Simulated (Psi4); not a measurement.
# UPBE/cc-pCVTZ (density fitting, sweep point 4) run of CH4FSi (SMILES [CH2][SiH2]F)

What is the vertical ionisation energy of CH4FSi at UPBE/cc-pCVTZ (density fitting, sweep point 4)? 

The results are computed with Psi4 1.11.

## Step 1: The system as given

CH4FSi has 7 atoms, charge 0, and is taken as a doublet. SMILES: `[CH2][SiH2]F`. Geometry: relaxed at PBE0-D4/def2-TZVP. This is one conformer, not always the lowest.

Bond lengths: C1–Si2 1.828 Å, Si2–F3 1.601 Å, C1–H4 1.085 Å, C1–H5 1.086 Å, Si2–H6 1.486 Å, Si2–H7 1.486 Å. Angles: C1–Si2–F3 109.0°, C1–Si2–H6 111.6°, C1–Si2–H7 111.7°, F3–Si2–H6 107.8°, F3–Si2–H7 107.6°, Si2–C1–H4 122.6°, Si2–C1–H5 122.3°, H6–Si2–H7 109.0°, H4–C1–H5 115.1°.

## Step 2: The energy at UPBE/cc-pCVTZ (density fitting, sweep point 4)

The input, job.inp:

```
memory 1600 mb

molecule {
  0 2
  C     -1.64765221     0.53120201    -1.16369335
  Si     1.11229280    -0.29725392     0.74171750
  F      1.23323527    -3.30607586     1.04029423
  H     -2.90261933    -0.88061237    -1.96248058
  H     -2.14672888     2.47686403    -1.58340152
  H      0.96357135     0.81371607     3.31703627
  H      3.50355224     0.53384763    -0.47564407
  units bohr
  symmetry c1
}

set reference uks
set puream true
set scf_type df
set dft_radial_points 99
set dft_spherical_points 590
set maxiter 100

e_tot, wfn = energy("pbe/cc-pCVTZ", return_wfn=True)
```

Command:

```sh
$ psi4 job.inp job.out -n 1
```

job.out:

```text
[...]
  Running in c1 symmetry.
[...]
  Nuclear repulsion =  107.849747826140572
[...]
  Multiplicity = 2
[...]
  Nalpha       = 17
  Nbeta        = 16
[...]
    Number of basis functions: 201
[...]
   @DF-UKS iter   1:  -429.31722635775520   -2.42235e-01   4.06165e-03 DIIS/ADIIS
[...]
   @DF-UKS iter   9:  -429.60988707639115   -5.46544e-08   4.62055e-07 DIIS
[...]
   @S^2 Observed:                7.534440571E-01
[...]
    Orbital Energies [Eh]
    ---------------------
    Alpha Occupied:
       1A    -65.424034     2A    -24.239775     3A     -9.909272
       4A     -5.075076     5A     -3.487168     6A     -3.483552
       7A     -3.483237     8A     -1.079384     9A     -0.634462
      10A     -0.489082    11A     -0.407350    12A     -0.386885
      13A     -0.384937    14A     -0.371934    15A     -0.308485
      16A     -0.304175    17A     -0.215095
    Alpha Virtual:
      18A     -0.019148    19A      0.019020    20A      0.046301
      21A      0.066794    22A      0.081881    23A      0.083619
      24A      0.169505    25A      0.178124    26A      0.204093
[...]
  @DF-UKS Final Energy:  -429.60988707639115
   => Energetics <=
    Nuclear Repulsion Energy =            107.8497478261405718
    One-Electron Energy =                -808.8200403474550058
    Two-Electron Energy =                 309.3654994910451137
    DFT Exchange-Correlation Energy =     -38.0050940461218545
    Empirical Dispersion Energy =           0.0000000000000000
    VV10 Nonlocal Energy =                  0.0000000000000000
    Total Energy =                       -429.6098870763911464
  UHF NO Occupations:
  HONO-2 :   15  A 1.9997703
  HONO-1 :   16  A 1.9988582
[...]
 Multipole Moments:
 ------------------------------------------------------------------------------------
     Multipole            Electronic (a.u.)      Nuclear  (a.u.)        Total (a.u.)
 ------------------------------------------------------------------------------------
 L = 1.  Multiply by 2.5417464519 to convert [e a0] to [Debye]
 Dipole X            :          1.4501354           -1.7037847           -0.2536493
 Dipole Y            :         -4.0806444            4.5750282            0.4943838
 Dipole Z            :          1.2676111           -1.4740758           -0.2064647
 Magnitude           :                                                    0.5927740
[...]
```

Wall time 25 s (1 thread of AMD EPYC 9B45 (Zen 5), shared host); peak memory 1.1 GiB.

## Step 3: The singlet cation, same level

The input, input.dat:

```
memory 1600 MB

molecule mol {
  1 1
  C     -1.64765221     0.53120201    -1.16369335
  Si     1.11229280    -0.29725392     0.74171750
  F      1.23323527    -3.30607586     1.04029423
  H     -2.90261933    -0.88061237    -1.96248058
  H     -2.14672888     2.47686403    -1.58340152
  H      0.96357135     0.81371607     3.31703627
  H      3.50355224     0.53384763    -0.47564407
  units bohr
  symmetry c1
}

set globals {
  basis                cc-pCVTZ
  reference            rks
  puream               true
  scf_type             df
  dft_radial_points    99
  dft_spherical_points 590
}

energy_value, wavefunction = energy('pbe', return_wfn=True)
```

Command:

```sh
$ psi4 -i input.dat -o output.dat -n 1
```

output.dat:

```text
[...]
  Running in c1 symmetry.
[...]
  Nuclear repulsion =  107.849747826140572
[...]
  Multiplicity = 1
[...]
  Nalpha       = 16
  Nbeta        = 16
[...]
    Number of basis functions: 201
[...]
   @DF-RKS iter   1:  -429.15565929596443   -8.06677e-02   2.84004e-03 DIIS/ADIIS
[...]
   @DF-RKS iter   9:  -429.26175857167550   -2.95202e-07   5.11228e-07 DIIS
[...]
    Orbital Energies [Eh]
    ---------------------
    Doubly Occupied:
       1A    -65.674030     2A    -24.452240     3A    -10.249197
       4A     -5.326160     5A     -3.736884     6A     -3.735488
       7A     -3.734744     8A     -1.288465     9A     -0.916501
      10A     -0.731717    11A     -0.676038    12A     -0.623214
      13A     -0.604126    14A     -0.602818    15A     -0.551436
      16A     -0.536120
[...]
  @DF-RKS Final Energy:  -429.26175857167550
   => Energetics <=
    Nuclear Repulsion Energy =            107.8497478261405718
    One-Electron Energy =                -800.5588892417590614
    Two-Electron Energy =                 301.1136681505716979
    DFT Exchange-Correlation Energy =     -37.6662853066287511
    Empirical Dispersion Energy =           0.0000000000000000
    VV10 Nonlocal Energy =                  0.0000000000000000
    Total Energy =                       -429.2617585716755002
[...]
 Multipole Moments:
 ------------------------------------------------------------------------------------
     Multipole            Electronic (a.u.)      Nuclear  (a.u.)        Total (a.u.)
 ------------------------------------------------------------------------------------
 L = 1.  Multiply by 2.5417464519 to convert [e a0] to [Debye]
 Dipole X            :          0.7078230           -1.7037847           -0.9959617
 Dipole Y            :         -2.7896289            4.5750282            1.7853993
 Dipole Z            :          0.6735979           -1.4740758           -0.8004779
 Magnitude           :                                                    2.1955308
[...]
```

Run time: 16 s. Hardware: 1 thread of AMD EPYC 9B45 (Zen 5), shared host; peak memory 1.1 GiB.

## Step 4: What came out

At UPBE/cc-pCVTZ (density fitting, sweep point 4):

```
                                          quantity          value
                      doublet CH4FSi: total energy  -429.60989 Eh
                     doublet CH4FSi: dipole moment         1.51 D
doublet CH4FSi: HOMO energy (highest over α and β)       -5.85 eV
 doublet CH4FSi: LUMO energy (lowest over α and β)       -3.75 eV
                              doublet CH4FSi: ⟨S²⟩          0.753
                      singlet cation: total energy  -429.26176 Eh
                       singlet cation: HOMO energy      -14.59 eV
                       singlet cation: LUMO energy      -12.86 eV
                     singlet cation: HOMO–LUMO gap        1.73 eV
vertical ionisation energy (to the singlet cation)       9.473 eV
```

What this shows: Removing an electron at fixed nuclei costs 9.47 eV (914 kJ/mol). Only the singlet of the ionised species was computed; a triplet could lie lower.
